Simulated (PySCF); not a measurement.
Gas-phase reaction: Al(CH₃)₂Cl + AlCl = 2 Al + t-C₂H₂Cl₂ + 4 H

Computed with PySCF and rigid-rotor harmonic-oscillator thermochemistry at 1 bar. † marks an energy on the PBE0/def2-TZVP geometry and frequencies. CCSD(T) freezes the core. Open shells (unrestricted): Al (multiplicity 2), H (multiplicity 2); the rest are closed-shell singlets. Spin-orbit splitting is ignored; it lowers the true energy and changes the entropy of Al. Al(CH₃)₂Cl: computed as isolated molecules; such fragments, hydroxides, amides, oligomers or adducts are transient or little studied in the gas. CCSD(T) isn't extrapolated to the basis-set limit.

r2SCAN/def2-TZVP† gives ΔH°(298 K) = 1834 kJ.

Q: What do CCSD(T)/def2-TZVPP†, PBE0/def2-SVP†, BLYP/def2-TZVP† give?

A: CCSD(T)/def2-TZVPP†: 1818 kJ; PBE0/def2-SVP†: 1800 kJ; BLYP/def2-TZVP†: 1773 kJ. For scale, ΔH°(298 K) is 1834 kJ at this level, 1856 kJ at ωB97M-V/def2-TZVP†, and runs from 1531 to 1916 kJ over the 19 levels computed.
